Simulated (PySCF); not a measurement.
Compound: 2-oxetanone, C3H4O2.
Atom-mapped SMILES: `[O:1]=[C:2]1[CH2:3][CH2:4][O:5]1` (hydrogens: H6, H7 on C3; H8, H9 on C4)

Vertical excitations from PySCF (density fitting, frozen core in the response, grid level 2 and gas phase unless stated; continuum runs use non-equilibrium linear response for the excitations) on a GFN2-xTB geometry. Reference run:

```csv
settings,"S1, eV (f)","S2, eV (f)","S3, eV (f)","S4, eV (f)","S5, eV (f)","S6, eV (f)","T1, eV (Tamm–Dancoff)",mean α (au)
"PBE0/def2-SVPD, full TDDFT, 8 singlets",6.02 (0.001),7.70 (0.036),7.95 (0.050),8.26 (0.008),8.40 (0.026),8.59 (0.001),5.47,40.3
```

Q: What do these settings give: wB97X/pcJ-1, level shift 0.3 Eh, full TDDFT, 25 singlets?

A: 
```tsv
settings	S1, eV (f)	S2, eV (f)	S3, eV (f)	S4, eV (f)	S5, eV (f)	S6, eV (f)	T1, eV (Tamm–Dancoff)	mean α (au)
wB97X/pcJ-1, level shift 0.3 Eh, full TDDFT, 25 singlets	6.13 (0.001)	8.48 (0.091)	9.09 (0.003)	9.31 (0.043)	9.52 (0.016)	9.82 (0.002)	–	34.4
```

S1 moves by +0.11 eV; functional and basis change together, so the shift can't be laid on one. States are counted by energy in each run and needn't keep their character from row to row.

Q: Which orbital pairs make up S1 in each run, and how does it sit against the orbital gap?

A: 
```csv
settings,S1 configurations (weight),S1 (eV),orbital gap (eV),S1 − gap (eV)
"PBE0/def2-SVPD, full TDDFT, 8 singlets",H→L 0.98,6.02,8.34,-2.32
"wB97X/pcJ-1, level shift 0.3 Eh, full TDDFT, 25 singlets",H→L 0.94,6.13,13.23,-7.10
```

Wall times with 9 atoms in the input: TDDFT PBE0/def2-SVPD, 9.2 s on one thread (processor not recorded); TDDFT wB97X/pcJ-1, 18 s on one thread of Arm Neoverse V2. This isn't a like-for-like benchmark. Some hosts were shared with other jobs.
